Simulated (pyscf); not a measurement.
**Addition across a multiple bond or ene-type step: H₂B–O–B=O + hydrogen (H₂) → H₂B–O–BH–OH**

Gas phase, singlet surface, charge 0. Bonds broken: H4–H6. Bonds formed: O1–H4, B2–H6. Structures and frequencies: ωB97X-D3(BJ)/def2-SVP in PySCF.

Transition state (Å):

```xyz
8

O     -2.1876     0.2020     0.8988
B     -1.3722    -0.6859     0.5252
O     -0.4040    -1.1188    -0.1590
H     -1.5480     0.9199     0.0578
B      0.0379     0.1194    -1.0424
H     -0.8274     1.1412    -0.6569
H      1.1310     0.5170    -0.7129
H     -0.2215    -0.0673    -2.2085
```

One imaginary mode, 1367i cm⁻¹; descent along it reached the two sides named.

```
bond   change  reactant side (Å)  saddle  product side
-----  ------  -----------------  ------  ------------
H4–H6  breaks              0.761   1.039         2.380
O1–H4   forms                2.8   1.277         0.962
B2–H6   forms                3.1   2.243         1.211
```

Electronic energies relative to the separated reactants (kJ/mol):

| level | barrier | reaction energy | reverse barrier |
|---|---|---|---|
| ωB97X-D3(BJ)/def2-TZVP | 149.9 | -123.7 | 273.6 |
| PBE/def2-TZVP | 120.2 | -111.4 | 231.5 |
| r²SCAN/def2-TZVP | 128.1 | -119.3 | 247.5 |
| B3LYP-D3(BJ)/def2-TZVP | 153.1 | -110.4 | 263.5 |
| PBE0-D3(BJ)/def2-TZVP | 126.9 | -130.6 | 257.5 |
| M06-2X/def2-TZVP | 155.1 | -123.3 | 278.4 |
| ωB97M-D3(BJ)/def2-TZVP | 147.5 | -119.3 | 266.8 |
| HF/def2-TZVP | 226.1 | -127.1 | 353.2 |

With ωB97M-D3(BJ)/def2-TZVP energies and thermal terms (ideal gas, 1 atm, RRHO with modes under 100 cm⁻¹ raised to 100, one conformer, R ln 2 for chiral ones without a mode under 150 cm⁻¹), in kJ/mol:

```
T (K)    ΔH‡    ΔG‡      ΔH     ΔG
-----  -----  -----  ------  -----
298    150.1  187.6   -97.0  -61.7
600    145.4  227.8  -100.2  -24.4
900    144.4  269.4  -100.2  +13.6
1200   145.2  310.9   -98.7  +51.4
```

This saddle turned up in a search for another step; its sides and bond changes are read from the two ends of the descent. One saddle was located; it need not be the lowest between these sides.
